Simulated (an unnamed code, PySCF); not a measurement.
Molecule: SiCl₂ (charge 0, singlet). SMILES: Cl[Si]Cl
Geometry: optimised at B3LYP-D3(BJ)/def2-TZVP (unnamed code).
Unstable Hartree-Fock reference: Cl[Si]Cl.

Property: enthalpy of formation at 298 K (from the atomisation energy, B3LYP-D3(BJ)/def2-TZVP harmonic zero-point and thermal terms from PySCF, and the atoms' enthalpies of formation in the G2/97 table, which holds older values for B and Si; no spin-orbit terms, and no core term in the frozen-core levels), in kJ/mol. Cores are frozen in the correlated levels unless marked. UHF or UKS for open shells. No spin-orbit coupling. No relativistic terms. The coupled-cluster limit lacks core correlation, which all-electron functionals hold. CBS(X,Y): correlation extrapolated as X^-3; Hartree-Fock from the larger set.

```json
[
 {"level": "HF/STO-3G", "program": "unnamed code", "enthalpy of formation at 298 K (kJ/mol)": "-79.6"}
]
```

Estimate the value at CCSD(T)/CBS(cc-pV(T+d)Z,cc-pV(Q+d)Z) as computed with the unnamed code.

-179.4 kJ/mol, so HF/STO-3G differs from it by 99.8 kJ/mol.
